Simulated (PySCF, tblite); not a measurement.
# C₄H₁₀P+: deprotonation, part 2 of 3

tblite 0.8.0 and PySCF 2.14.0. Atoms count from 0.

## (11) Single point (C₄H₉P, C/C=C\PC): B3LYP-D3(BJ)/ma-def2-TZVP in water

Geometry: PBE0-D3(BJ)/def2-SVP.

Job settings and geometry (Å):

```
{"job": {"kind": "sp", "xc": "B3LYP", "basis": "ma-def2-TZVP", "d3": "d3bj", "grid": 2, "solvent": "water"}, "charge": 0, "multiplicity": 1}
C      2.317169     0.183377    -0.428911
C      1.486280    -0.108881     0.774717
C      0.187074    -0.441050     0.803840
P     -0.872216    -0.584591    -0.682801
C     -2.377421     0.315247    -0.073858
H      3.145717    -0.539890    -0.511998
H      1.727593     0.143913    -1.355715
H      2.782684     1.179479    -0.347160
H      2.011256    -0.048234     1.737867
H     -0.276108    -0.627259     1.781589
H     -1.354302    -1.904729    -0.414855
H     -3.218713     0.115636    -0.754359
H     -2.669444     0.029786     0.948111
H     -2.175195     1.396425    -0.094265
```

The program printed:

```text
final grid: 105112 points
cycle   1  E = -499.2910602497  dE = -4.263e-04  |g| = 1.174e-02  |ddm| = 5.444e-01
cycle   2  E = -499.2910700222  dE = -9.772e-06  |g| = 1.219e-02  |ddm| = 6.709e-02
cycle   3  E = -499.2911102423  dE = -4.022e-05  |g| = 2.474e-03  |ddm| = 2.032e-02
cycle   4  E = -499.2911116268  dE = -1.385e-06  |g| = 1.053e-03  |ddm| = 7.621e-03
cycle   5  E = -499.2911118790  dE = -2.522e-07  |g| = 4.477e-04  |ddm| = 3.804e-03
cycle   6  E = -499.2911119289  dE = -4.991e-08  |g| = 1.325e-04  |ddm| = 1.589e-03
cycle   7  E = -499.2911119333  dE = -4.367e-09  |g| = 1.975e-05  |ddm| = 3.325e-04
converged SCF energy = -499.2911119333
```

It took 17 s on 1 thread of Intel Xeon at 2.70GHz, shared host; peak memory 0.8 GiB.

## (12) Optimising the geometry with GFN2-xTB

This step treats C4H9P, `C=[PH2]/C=C\C`.

Job settings and geometry (Å):

```
{"job": {"kind": "relax", "xc": "GFN2-xTB", "basis": "xTB"}, "charge": 0, "multiplicity": 1}
C      2.365300    -0.055200    -0.486000
C      1.549400     0.142200     0.735500
C      0.239500     0.136100     0.890900
P     -0.907700    -0.057600    -0.489300
C     -2.611700    -0.020200     0.106400
H      3.007100    -0.920800    -0.383100
H      1.743200    -0.181800    -1.399400
H      3.021400     0.829000    -0.630100
H      2.145700     0.270300     1.679700
H     -0.264100     0.285800     1.867900
H     -0.733500     0.903200    -1.478000
H     -0.700900    -1.299300    -1.147900
H     -2.783800    -0.818100     0.844000
H     -2.792500     0.956300     0.558700
```

The program printed:

```text
step      E/eV     max force
  0    -422.87336    4.458
  1    -423.19148    1.566
  2    -423.26694    1.345
  3    -423.32307    0.968
  4    -423.37541    0.607
  5    -423.38838    0.325
  6    -423.39629    0.205
  7    -423.40152    0.271
  8    -423.41101    0.353
  9    -423.42200    0.341
 10    -423.43662    0.318
 11    -423.45383    0.342
 12    -423.47295    0.355
 13    -423.48744    0.320
 14    -423.49506    0.243
 15    -423.50116    0.174
 16    -423.50684    0.191
 17    -423.51157    0.179
 18    -423.51521    0.154
 19    -423.51807    0.144
 20    -423.52054    0.135
 21    -423.52284    0.153
 22    -423.52487    0.123
 23    -423.52646    0.092
 24    -423.52776    0.105
 25    -423.52904    0.108
 26    -423.53041    0.108
 27    -423.53173    0.100
 28    -423.53296    0.104
 29    -423.53437    0.110
 30    -423.53627    0.131
 31    -423.53831    0.116
 32    -423.53975    0.083
 33    -423.54058    0.069
 34    -423.54118    0.076
 35    -423.54195    0.078
 36    -423.54290    0.081
 37    -423.54360    0.049
 38    -423.54387    0.029
 39    -423.54396    0.021
 40    -423.54401    0.016
 41    -423.54404    0.012
 42    -423.54406    0.010
 43    -423.54407    0.007
```

Along the way: (not every step is listed)

```csv
step,energy from step 0 (eV),largest force (eV/Å)
0,0.0000,4.4584
1,-0.3181,1.5664
2,-0.3936,1.3450
3,-0.4497,0.9683
4,-0.5020,0.6073
5,-0.5150,0.3250
6,-0.5229,0.2051
7,-0.5282,0.2715
8,-0.5376,0.3531
11,-0.5805,0.3418
14,-0.6217,0.2430
17,-0.6382,0.1793
20,-0.6472,0.1348
23,-0.6531,0.0918
26,-0.6571,0.1077
29,-0.6610,0.1098
32,-0.6664,0.0835
35,-0.6686,0.0776
38,-0.6705,0.0287
39,-0.6706,0.0212
40,-0.6707,0.0163
41,-0.6707,0.0120
42,-0.6707,0.0103
43,-0.6707,0.0070
```

Close pairs (by a distance rule), those that changed most:

```
  bond  before (Å)  after (Å)  change (Å)
 P3–C4       1.806      1.694      -0.111
 C2–P3       1.805      1.849      +0.044
 C1–H8       1.124      1.085      -0.040
P3–H11       1.421      1.384      -0.037
 C0–H6       1.112      1.088      -0.025
 C2–H9       1.109      1.086      -0.023
 C0–H7       1.110      1.090      -0.020
C4–H12       1.100      1.090      -0.010
```

The final coordinates are the input of the step that follows.

## (13) Harmonic vibrations with GFN2-xTB

Job settings and geometry (Å):

```
{"job": {"kind": "ir", "xc": "GFN2-xTB", "basis": "xTB"}, "charge": 0, "multiplicity": 1}
C      2.300918    -0.056902    -0.540127
C      1.673887     0.141150     0.792834
C      0.364965     0.164272     1.016166
P     -0.974296    -0.041416    -0.241859
C     -2.663832    -0.047537    -0.114870
H      2.936545    -0.942416    -0.525085
H      1.548079    -0.172271    -1.316695
H      2.935726     0.795192    -0.782822
H      2.362773     0.271860     1.620218
H     -0.015167     0.314066     2.022375
H     -0.596305     0.908410    -1.174710
H     -0.564805    -1.209080    -0.861397
H     -3.002633    -0.865820     0.519988
H     -3.028482     0.910294     0.255257
```

The program printed:

```text
mode    cm-1     km/mol
  1      50.9      0.03
  2     118.5      0.94
  3     158.8      2.15
  4     225.9      5.95
  5     245.4     11.34
  6     339.3     21.76
  7     483.4      1.01
  8     484.6     33.95
  9     689.9     25.44
 10     695.7     31.72
 11     746.0    125.16
 12     845.5     12.16
 13     923.7      0.26
 14     946.0    131.41
 15     973.5     10.12
 16     989.1     15.28
 17     995.7      0.59
 18    1031.0      2.13
 19    1037.3    139.79
 20    1068.6      9.97
 21    1217.0      1.77
 22    1305.9      0.05
 23    1388.4      4.55
 24    1393.2     15.89
 25    1459.4      4.01
 26    1467.7     17.64
 27    1663.7     99.50
 28    2354.0    112.31
 29    2364.7    157.66
 30    2951.4     35.92
 31    2960.4     43.17
 32    2998.7     16.16
 33    3002.8     10.44
 34    3013.9     20.44
 35    3021.8     21.15
 36    3039.1     66.19
ZPE 290.997  H(298)-E 313.448  G(298)-E 209.574 kJ/mol  S 348.39 J/(mol K)
```

Which atoms move in the most intense modes:

```
cm⁻¹  km/mol                                 atoms
 746   125.2           H13 34 %, H12 34 %, C4 27 %
 946   131.4                    H10 42 %, H11 42 %
1037   139.8  P3 25 %, H11 23 %, H10 22 %, C4 22 %
1664    99.5                      C1 55 %, C2 39 %
2354   112.3                    H10 53 %, H11 45 %
2365   157.7                    H11 52 %, H10 44 %
2960    43.2                    H13 46 %, H12 45 %
3039    66.2                      H6 69 %, H8 22 %
```

## (14) Geometry optimisation at PBE0-D3(BJ)/def2-SVP

This step treats C₄H₉P, `C=[PH2]/C=C\C`.

The job, as its differences from that of step 13:

```diff
@@ -1,2 +1,2 @@
-{"job": {"kind": "ir", "xc": "GFN2-xTB", "basis": "xTB"}, "charge": 0, "multiplicity": 1}
+{"job": {"xc": "PBE0", "basis": "def2-SVP", "d3": "d3bj", "grid": 1, "kind": "geom"}, "charge": 0, "multiplicity": 1}
 C      2.300918    -0.056902    -0.540127
```

The program printed:

```text
step   0  E = -498.54746940  max force = 0.014650
step   1  E = -498.55180011  max force = 0.005060
step   2  E = -498.55225281  max force = 0.002728
step   3  E = -498.55246328  max force = 0.001267
step   4  E = -498.55250243  max force = 0.000497
step   5  E = -498.55250837  max force = 0.000046
optimisation converged
```

It took 36 s on 1 thread of Intel Xeon at 2.70GHz, shared host.

Relaxation path:

```
step  energy from step 0 (eV)  largest force component (eV/Å)
   0                   0.0000                          0.7533
   1                  -0.1178                          0.2602
   2                  -0.1302                          0.1403
   3                  -0.1359                          0.0652
   4                  -0.1370                          0.0256
   5                  -0.1371                          0.0024
```

Close pairs (by a distance rule), those that changed most:

```
  bond  before (Å)  after (Å)  change (Å)
P3–H11       1.384      1.421      +0.037
P3–H10       1.384      1.421      +0.037
 P3–C4       1.694      1.668      -0.026
 C1–H8       1.085      1.099      +0.014
 C0–H7       1.090      1.103      +0.013
 C0–H5       1.090      1.103      +0.013
 C0–H6       1.088      1.099      +0.011
 C1–C2       1.328      1.339      +0.011
```

The final coordinates are the input of the step that follows.

```
                         at the end point                 value
  point group (found at 0.08 Å tolerance)                    Cs
rotational constants (GHz, main isotopes)  11.893, 1.891, 1.696
                        dipole moment (D)                  3.61
```

## (15) Single point (C₄H₉P, C=[PH2]/C=C\C): B3LYP-D3(BJ)/ma-def2-TZVP

Geometry: PBE0-D3(BJ)/def2-SVP.

Job settings and geometry (Å):

```
{"job": {"kind": "sp", "xc": "B3LYP", "basis": "ma-def2-TZVP", "d3": "d3bj", "grid": 2}, "charge": 0, "multiplicity": 1}
C      2.334253    -0.074042    -0.593290
C      1.682473     0.114505     0.736198
C      0.368129     0.148078     0.989358
P     -1.007809    -0.030784    -0.232930
C     -2.635418     0.009408     0.130746
H      2.988704    -0.961499    -0.580538
H      1.618155    -0.193754    -1.417794
H      2.984101     0.784780    -0.830264
H      2.371527     0.237277     1.583149
H      0.017135     0.294986     2.017547
H     -0.652865     0.967036    -1.180155
H     -0.637155    -1.245145    -0.871129
H     -3.070936    -0.871224     0.607423
H     -3.083125     0.982651     0.342490
```

The program printed:

```text
coarse grid: 11552 points
cycle   1  E = -499.1264419685  dE =  4.248e-01  |g| = 6.156e-01  |ddm| = 2.784e+00
cycle   2  E = -499.0032952764  dE =  1.231e-01  |g| = 8.655e-01  |ddm| = 3.206e+00
cycle   3  E = -499.2217202948  dE = -2.184e-01  |g| = 1.246e-01  |ddm| = 2.836e+00
cycle   4  E = -499.2254054612  dE = -3.685e-03  |g| = 5.253e-02  |ddm| = 1.987e-01
cycle   5  E = -499.2260538812  dE = -6.484e-04  |g| = 1.769e-02  |ddm| = 8.131e-02
cycle   6  E = -499.2261287560  dE = -7.487e-05  |g| = 5.640e-03  |ddm| = 3.896e-02
cycle   7  E = -499.2261369404  dE = -8.184e-06  |g| = 8.350e-04  |ddm| = 1.033e-02
final grid: 105112 points
cycle   8  E = -499.2178318673  dE = -5.035e-05  |g| = 5.548e-03  |ddm| = 1.374e-01
cycle   9  E = -499.2178265683  dE =  5.299e-06  |g| = 7.045e-03  |ddm| = 1.534e-02
cycle  10  E = -499.2178391473  dE = -1.258e-05  |g| = 1.070e-03  |ddm| = 7.903e-03
cycle  11  E = -499.2178394144  dE = -2.671e-07  |g| = 4.061e-04  |ddm| = 1.475e-03
cycle  12  E = -499.2178394563  dE = -4.188e-08  |g| = 6.873e-05  |ddm| = 4.922e-04
cycle  13  E = -499.2178394572  dE = -9.541e-10  |g| = 3.488e-05  |ddm| = 1.313e-04
converged SCF energy = -499.2178394572
```

Run time: 21 s. Hardware: 1 thread of Intel Xeon at 2.70GHz, shared host; peak memory 0.7 GiB.

## (16) Optimising the geometry with GFN2-xTB

This step treats C4H9P (triplet).

Job settings and geometry (Å):

```
{"job": {"kind": "relax", "xc": "GFN2-xTB", "basis": "xTB"}, "charge": 0, "multiplicity": 3}
C      2.350500    -0.080200    -0.598600
C      1.671700     0.123200     0.713200
C      0.385600     0.140500     0.992500
P     -1.010300    -0.016200    -0.253500
C     -2.638600     0.005600     0.142100
H      2.977700    -0.963200    -0.589300
H      1.618600    -0.187900    -1.428800
H      2.995500     0.793800    -0.825200
H      2.380500     0.230400     1.581900
H      0.007800     0.292300     2.022900
H     -0.659800     0.963100    -1.187000
H     -0.645600    -1.251900    -0.871300
H     -3.082100    -0.868900     0.624000
H     -3.075700     0.980700     0.333600
```

The program printed:

```text
step      E/eV     max force
  0    -419.93998    5.490
  1    -420.48938    1.622
  2    -420.56871    0.851
  3    -420.62444    0.832
  4    -420.66891    0.818
  5    -420.70498    0.638
  6    -420.72571    0.372
  7    -420.73903    0.342
  8    -420.75036    0.300
  9    -420.75952    0.317
 10    -420.76660    0.276
 11    -420.77214    0.203
 12    -420.77646    0.189
 13    -420.77997    0.149
 14    -420.78291    0.140
 15    -420.78543    0.132
 16    -420.78744    0.118
 17    -420.78901    0.094
 18    -420.79077    0.128
 19    -420.79358    0.164
 20    -420.79800    0.244
 21    -420.80397    0.333
 22    -420.81292    0.346
 23    -420.82263    0.245
 24    -420.83024    0.276
 25    -420.84025    0.324
 26    -420.85116    0.334
 27    -420.86045    0.349
 28    -420.86592    0.292
 29    -420.87001    0.189
 30    -420.87423    0.147
 31    -420.87776    0.178
 32    -420.88302    0.188
 33    -420.88879    0.231
 34    -420.89468    0.220
 35    -420.90001    0.183
 36    -420.90612    0.183
 37    -420.91301    0.253
 38    -420.92093    0.315
 39    -420.92936    0.250
 40    -420.93662    0.210
 41    -420.94167    0.275
 42    -420.94720    0.240
 43    -420.95211    0.186
 44    -420.95603    0.138
 45    -420.95834    0.152
 46    -420.96187    0.153
 47    -420.96522    0.127
 48    -420.96952    0.167
 49    -420.97433    0.184
 50    -420.97936    0.203
 51    -420.98429    0.190
 52    -420.98934    0.189
 53    -420.99517    0.245
 54    -421.00136    0.182
 55    -421.00683    0.158
 56    -421.01123    0.208
 57    -421.01647    0.275
 58    -421.02375    0.312
 59    -421.02973    0.315
 60    -421.03572    0.207
 61    -421.03998    0.169
 62    -421.04381    0.204
 63    -421.04584    0.118
 64    -421.04932    0.102
 65    -421.05174    0.120
 66    -421.05275    0.120
 67    -421.05438    0.113
 68    -421.05673    0.101
 69    -421.05915    0.099
 70    -421.06076    0.095
 71    -421.06224    0.099
 72    -421.06451    0.109
 73    -421.06877    0.166
 74    -421.07486    0.207
 75    -421.08085    0.189
 76    -421.08589    0.339
 77    -421.08992    0.365
 78    -421.09388    0.199
 79    -421.09951    0.294
 80    -421.10373    0.207
 81    -421.10655    0.189
 82    -421.10945    0.110
 83    -421.11268    0.211
 84    -421.11627    0.084
 85    -421.11742    0.109
 86    -421.11801    0.058
 87    -421.11833    0.048
 88    -421.11873    0.050
 89    -421.11901    0.038
 90    -421.11929    0.030
 91    -421.11946    0.029
 92    -421.11960    0.029
 93    -421.11973    0.023
 94    -421.11986    0.019
 95    -421.11995    0.025
 96    -421.11999    0.013
 97    -421.12001    0.012
 98    -421.12003    0.011
 99    -421.12006    0.010
100    -421.12012    0.011
101    -421.12017    0.010
102    -421.12020    0.012
103    -421.12022    0.014
104    -421.12025    0.015
105    -421.12030    0.016
106    -421.12038    0.020
107    -421.12051    0.022
108    -421.12061    0.020
109    -421.12067    0.019
110    -421.12071    0.023
111    -421.12077    0.025
112    -421.12087    0.026
113    -421.12104    0.029
114    -421.12125    0.036
115    -421.12144    0.046
116    -421.12161    0.048
117    -421.12182    0.041
118    -421.12217    0.039
119    -421.12267    0.044
120    -421.12314    0.056
121    -421.12318    0.096
122    -421.12354    0.056
123    -421.12370    0.039
124    -421.12379    0.030
125    -421.12392    0.040
126    -421.12401    0.025
127    -421.12412    0.024
128    -421.12417    0.016
129    -421.12420    0.014
130    -421.12421    0.008
```

The steps of the relaxation: (not every step is listed)

```csv
step,energy from step 0 (eV),largest force (eV/Å)
0,0.0000,5.4901
1,-0.5494,1.6220
2,-0.6287,0.8509
3,-0.6845,0.8318
4,-0.7289,0.8182
5,-0.7650,0.6383
6,-0.7857,0.3716
7,-0.7991,0.3415
8,-0.8104,0.3004
19,-0.8536,0.1644
30,-0.9343,0.1469
41,-1.0017,0.2748
52,-1.0494,0.1894
63,-1.1059,0.1175
74,-1.1349,0.2066
85,-1.1774,0.1092
96,-1.1800,0.0131
107,-1.1805,0.0224
118,-1.1822,0.0391
125,-1.1839,0.0396
126,-1.1840,0.0249
127,-1.1841,0.0238
128,-1.1842,0.0155
129,-1.1842,0.0140
130,-1.1842,0.0081
```

Close pairs (by a distance rule), those that changed most:

| bond | before (Å) | after (Å) | change (Å) |
| --- | --- | --- | --- |
| P3–H10 | 1.398 | 1.507 | +0.109 |
| P3–C4 | 1.676 | 1.755 | +0.079 |
| C1–H8 | 1.126 | 1.084 | -0.043 |
| P3–H11 | 1.429 | 1.394 | -0.035 |
| C1–C2 | 1.316 | 1.339 | +0.023 |
| C2–H9 | 1.108 | 1.085 | -0.023 |
| C0–H7 | 1.110 | 1.089 | -0.021 |
| C2–P3 | 1.878 | 1.857 | -0.021 |

The end geometry stands in the next job.

## (17) Infrared spectrum with GFN2-xTB

Job settings and geometry (Å):

```
{"job": {"kind": "ir", "xc": "GFN2-xTB", "basis": "xTB"}, "charge": 0, "multiplicity": 3}
C      2.335023    -0.199200    -0.505966
C      1.664459     0.067440     0.796389
C      0.338766     0.158770     0.959745
P     -0.865936     0.454142    -0.422093
C     -2.331582    -0.166760     0.316598
H      2.494874    -1.269255    -0.651530
H      1.718256     0.174430    -1.325075
H      3.306923     0.290125    -0.544491
H      2.308393     0.119787     1.666323
H     -0.063238     0.468407     1.919172
H     -1.603468     1.047147    -1.594374
H     -0.447674    -0.611690    -1.217886
H     -2.294483    -0.520850     1.333792
H     -3.284499     0.148835    -0.074124
```

The program printed:

```text
mode    cm-1     km/mol
  1      53.1      0.48
  2      84.2      1.49
  3     151.7      1.35
  4     185.1      6.55
  5     217.4     22.72
  6     314.0     22.21
  7     436.4      8.91
  8     489.7     26.34
  9     571.1     45.88
 10     652.0     11.99
 11     663.8     56.21
 12     763.4     13.31
 13     774.5     21.44
 14     836.9      3.60
 15     865.9      9.36
 16     906.5     62.14
 17     983.9     13.01
 18    1022.4      4.52
 19    1041.1     10.09
 20    1081.7     81.68
 21    1194.8      3.73
 22    1268.7     23.04
 23    1326.4      6.15
 24    1393.2      6.76
 25    1467.8      7.66
 26    1473.3      2.53
 27    1518.6    374.57
 28    1581.5     10.73
 29    2261.8     76.03
 30    2972.2     34.44
 31    2983.0     11.44
 32    2993.5     12.03
 33    3018.3     25.34
 34    3027.1     46.65
 35    3064.2      1.40
 36    3114.8     11.92
ZPE 279.652  H(298)-E 303.371  G(298)-E 194.379 kJ/mol  S 365.56 J/(mol K)
```

Which atoms move in the most intense modes:

| cm⁻¹ | km/mol | atoms |
| --- | --- | --- |
| 571 | 45.9 | H12 36 %, H13 35 %, C4 14 %, H11 11 % |
| 664 | 56.2 | H8 22 %, H10 21 %, H9 17 %, H12 10 % |
| 906 | 62.1 | H10 46 %, C4 16 %, H12 16 %, H13 13 % |
| 1082 | 81.7 | H11 57 %, H10 28 % |
| 1519 | 374.6 | H10 91 % |
| 2262 | 76.0 | H11 97 % |
| 2972 | 34.4 | H5 81 % |
| 3027 | 46.6 | H8 68 %, H7 18 % |

## (18) Optimising the geometry at PBE0-D3(BJ)/def2-SVP

This step treats C₄H₉P (triplet).

The job, as its differences from that of step 17:

```diff
@@ -1,2 +1,2 @@
-{"job": {"kind": "ir", "xc": "GFN2-xTB", "basis": "xTB"}, "charge": 0, "multiplicity": 3}
+{"job": {"xc": "PBE0", "basis": "def2-SVP", "d3": "d3bj", "grid": 1, "kind": "geom"}, "charge": 0, "multiplicity": 3}
 C      2.335023    -0.199200    -0.505966
```

The program printed:

```text
step   0  E = -498.47527973  max force = 0.015131
step   1  E = -498.48070500  max force = 0.002652
step   2  E = -498.48097722  max force = 0.001023
step   3  E = -498.48106843  max force = 0.000745
step   4  E = -498.48114137  max force = 0.000518
step   5  E = -498.48122374  max force = 0.000995
step   6  E = -498.48129826  max force = 0.001650
step   7  E = -498.48137768  max force = 0.001390
step   8  E = -498.48152562  max force = 0.000380
step   9  E = -498.48155773  max force = 0.000375
step  10  E = -498.48157046  max force = 0.000345
optimisation converged
```

Wall time 2.2 min (1 thread of Intel Xeon at 2.70GHz, shared host).

Along the way:

```csv
step,energy from step 0 (eV),largest force component (eV/Å)
0,0.0000,0.7781
1,-0.1476,0.1364
2,-0.1550,0.0526
3,-0.1575,0.0383
4,-0.1595,0.0266
5,-0.1617,0.0512
6,-0.1638,0.0848
7,-0.1659,0.0715
8,-0.1700,0.0195
9,-0.1708,0.0193
10,-0.1712,0.0177
```

Close pairs (by a distance rule), those that changed most:

```csv
bond,before (Å),after (Å),change (Å)
P3–H10,1.507,1.567,+0.060
P3–C4,1.755,1.797,+0.042
P3–H11,1.394,1.422,+0.028
C4–H12,1.078,1.094,+0.016
C4–H13,1.077,1.093,+0.016
C0–H7,1.089,1.104,+0.015
C1–H8,1.084,1.099,+0.015
C2–H9,1.085,1.099,+0.013
```

The final coordinates are the input of the step that follows.

```
                         at the end point                value
  point group (found at 0.08 Å tolerance)                   C1
rotational constants (GHz, main isotopes)  9.256, 1.961, 1.765
                        dipole moment (D)                 0.73
                                     ⟨S²⟩                2.014
```

## (19) Single point (C4H9P (triplet)): B3LYP-D3(BJ)/ma-def2-TZVP

Geometry: PBE0-D3(BJ)/def2-SVP.

Job settings and geometry (Å):

```
{"job": {"kind": "sp", "xc": "B3LYP", "basis": "ma-def2-TZVP", "d3": "d3bj", "grid": 2}, "charge": 0, "multiplicity": 3}
C      2.358874    -0.434286    -0.518363
C      1.668191    -0.131050     0.769899
C      0.375653     0.206604     0.945796
P     -0.867885     0.715646    -0.339428
C     -2.355426    -0.021770     0.347435
H      2.888167    -1.399926    -0.462495
H      1.671288    -0.476592    -1.374216
H      3.125719     0.327409    -0.743519
H      2.298914    -0.194802     1.667054
H      0.041044     0.455430     1.962237
H     -1.725026     1.597169    -1.310841
H     -0.495485    -0.149107    -1.404987
H     -2.476925    -0.123921     1.429896
H     -3.220033    -0.211679    -0.293544
```

The program printed:

```text
coarse grid: 11552 points
cycle   1  E = -499.0881583684  dE =  2.814e-01  |g| = 3.260e-01  |ddm| = 2.662e+00
cycle   2  E = -499.0328961995  dE =  5.526e-02  |g| = 4.444e-01  |ddm| = 1.351e+00
cycle   3  E = -499.1467762042  dE = -1.139e-01  |g| = 5.262e-02  |ddm| = 1.037e+00
cycle   4  E = -499.1480052672  dE = -1.229e-03  |g| = 3.695e-02  |ddm| = 2.191e-01
cycle   5  E = -499.1487254224  dE = -7.202e-04  |g| = 1.109e-02  |ddm| = 7.646e-02
cycle   6  E = -499.1487874194  dE = -6.200e-05  |g| = 5.796e-03  |ddm| = 3.378e-02
cycle   7  E = -499.1488071750  dE = -1.976e-05  |g| = 1.557e-03  |ddm| = 9.653e-03
cycle   8  E = -499.1488092639  dE = -2.089e-06  |g| = 5.457e-04  |ddm| = 1.396e-02
final grid: 105112 points
cycle   9  E = -499.1404644259  dE = -4.680e-05  |g| = 3.353e-03  |ddm| = 8.714e-02
cycle  10  E = -499.1404614136  dE =  3.012e-06  |g| = 4.029e-03  |ddm| = 1.606e-02
cycle  11  E = -499.1404699237  dE = -8.510e-06  |g| = 4.449e-04  |ddm| = 6.274e-03
cycle  12  E = -499.1404700391  dE = -1.154e-07  |g| = 2.202e-04  |ddm| = 1.714e-03
cycle  13  E = -499.1404700656  dE = -2.652e-08  |g| = 7.812e-05  |ddm| = 5.385e-04
cycle  14  E = -499.1404700696  dE = -3.985e-09  |g| = 3.636e-05  |ddm| = 4.604e-04
converged SCF energy = -499.1404700696
```

It took 38 s on 1 thread of Intel Xeon at 2.70GHz, shared host; peak memory 0.69 GiB.

(Continued in part 3 of 3.)
